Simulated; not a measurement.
Input file for the program: R-CCSD(T)/aug-cc-pV(T+d)Z on CH4S (SMILES CS). Files ending in .json are basis or fitting sets from the Basis Set Exchange.

Input:
```yaml
crystal:
  periodic: [false, false, false]
  atoms:
    - {symbol: C, position_ang: [1.07491902, 0.53177666, 4.15623731]}
    - {symbol: S, position_ang: [-0.60889055, -0.16030162, 4.09292931]}
    - {symbol: H, position_ang: [1.65645810, 0.22860904, 3.28814850]}
    - {symbol: H, position_ang: [0.95772261, 1.61379355, 4.13968382]}
    - {symbol: H, position_ang: [1.58434763, 0.24575674, 5.07370924]}
    - {symbol: H, position_ang: [-0.25692070, -1.45614970, 4.09701372]}
basis:
  gaussian:
    orbitals: aug-cc-pV_T+d_Z.json
magnetization: {spin_polarized: false}
correlation: {method: ccsd_t, electrons: outside_noble_gas}
scf: {lower_state_search: off}
```

Output:

```
WARN dft: RAYON_NUM_THREADS=1 ignored (pool sized by the plan → 1); use --threads N
Functional definition: HF
these checks for a lower state are left out or cut short: stability, starts, cluster_reference, orbital_swaps, neighbouring_geometries, increment
integrals: 0.75 GiB planned
1079 factors; integrals over basis functions are off by at most 1.2e-3 eV
mean field: 0.44 GiB planned
mean field evaluation 1: about -11910.7771 eV, gradient 2.1e1 eV
mean field evaluation 2: about -11910.7784 eV, gradient 2.1e1 eV
mean field evaluation 4: about -11912.0216 eV, gradient 2.5e0 eV
mean field evaluation 8: about -11912.0475 eV, gradient 1.3e-4 eV
mean field -11912.04754549 eV, -437.7596730210 hartree, gradient 6.6e-6 eV, S^2 0.000000; 0 other end points of the search recorded, 0 dependent functions left out
6 core orbitals not correlated
reference -11912.04754549 eV, -437.7596730210 hartree; 7, 7 occupied and 180, 180 virtual orbitals, 1079 factors
second order -10.08846525 eV of doubles, -0.00000000 eV of singles
coupled cluster: 2.16 GiB planned
cycle   1  -10.68662712 eV  change   -6.0e-1 eV  update   6.4e-2
cycle   2  -10.96572989 eV  change   -2.8e-1 eV  update   1.9e-2
cycle   3  -10.99805229 eV  change   -3.2e-2 eV  update   6.6e-3
cycle   4  -10.99672275 eV  change    1.3e-3 eV  update   1.7e-3
cycle   5  -10.99641812 eV  change    3.0e-4 eV  update   4.9e-4
cycle   6  -10.99634700 eV  change    7.1e-5 eV  update   1.6e-4
cycle   7  -10.99632547 eV  change    2.2e-5 eV  update   5.5e-5
cycle   8  -10.99632827 eV  change   -2.8e-6 eV  update   2.0e-5
cycle   9  -10.99632679 eV  change    1.5e-6 eV  update   6.1e-6
perturbative correction -0.45427155 eV, -0.0166941717 hartree
Total energy: -11923.49814384 eV, -438.1804747488 hartree
Checks for a lower state left out: stability, starts, cluster_reference, orbital_swaps, neighbouring_geometries, increment
```

The run converged.

Cost: around 17 core-seconds (rough).
